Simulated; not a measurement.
**Errors in the atomisation enthalpy at 298 K**

10 molecules with nitrogen; the atomisation enthalpy at 298 K in kJ/mol, computed less measured. Shapes, held fixed at every level: PBE0-D4/def2-TZVP. Flexible molecules stand in one conformer, not always the lowest. Thermal terms are harmonic and unscaled (PBE0-D4/def2-TZVP); the spin-orbit lowering of the free atoms is taken from their spectra. Programs: an electronic-structure code. Measured values: Active Thermochemical Tables, CRC Handbook of Chemistry and Physics.

Levels: A = wB97M-V/def2-TZVPP; B = wB97X-V/def2-TZVPP; C = MP2/def2-TZVPP.

```
                        molecule  from tabulated heats    A    B     C
C2N2 (SMILES [C-]#[N+][N+]#[C-])                  1766  +26  +14    +3
                N2H4 (hydrazine)                  1721  +15  +15   -67
              CH5N (methylamine)                  2300   +8   +4   -60
              C3H4N2 (imidazole)                  3835  +26  +22   -11
              C2H7N (ethanamine)                  3480  +12   +7   -72
      C3H7NO (dimethylformamide)                  4591  +17  +14   -47
      C4H7NO (2-methyloxazoline)                  5246  +13  +12   -45
         C5H7N (1-methylpyrrole)                  5480  +19   +8   -23
             C4H9N (pyrrolidine)                  5306  +15  +13   -75
           C4H11N (diethylamine)                  5810  +11   +6  -107
```

Sum up the errors.


| level | kind | mean error | mean absolute error | worst case |
| --- | --- | --- | --- | --- |
| wB97M-V/def2-TZVPP | range-separated hybrid | +16.2 | 16.2 | C2N2 |
| wB97X-V/def2-TZVPP | range-separated hybrid | +11.5 | 11.5 | C3H4N2 |
| MP2/def2-TZVPP | perturbation theory | -50.4 | 51.0 | C4H11N |

On this set wB97X-V/def2-TZVPP has the smallest mean absolute error and MP2/def2-TZVPP the largest. wB97M-V/def2-TZVPP is too high in 10 of 10; wB97X-V/def2-TZVPP is too high in 10 of 10; MP2/def2-TZVPP is too low in 9 of 10. Heats of the atoms come from ATcT where it has them. Correlated wave functions converge slowly with the basis. The set is small.

Run times: 40 timed runs behind this (inputs of 4 to 16 atoms) needed 1.6 s to 18 min of wall time each (median 9.8 s), on 2 to 4 threads of various AMD EPYC, Arm Neoverse and Intel Xeon processors (where recorded). For example: wB97X-V/def2-TZVPP single point (10 runs), 1.6 to 11 s each; wB97M-V/def2-TZVPP single point (10 runs), 2.1 to 14 s each; PBE0-D4/def2-TZVP vibrational analysis (10 runs), 6.5 s to 6.2 min each. Launch command of the longest: `dft run in.yaml --threads 4 --pin off --events-out ev --progress --plain --max-ram 10444MiB`. Each time covers all that its run computed. Some hosts were shared, so the times are rough. The program was a development build.
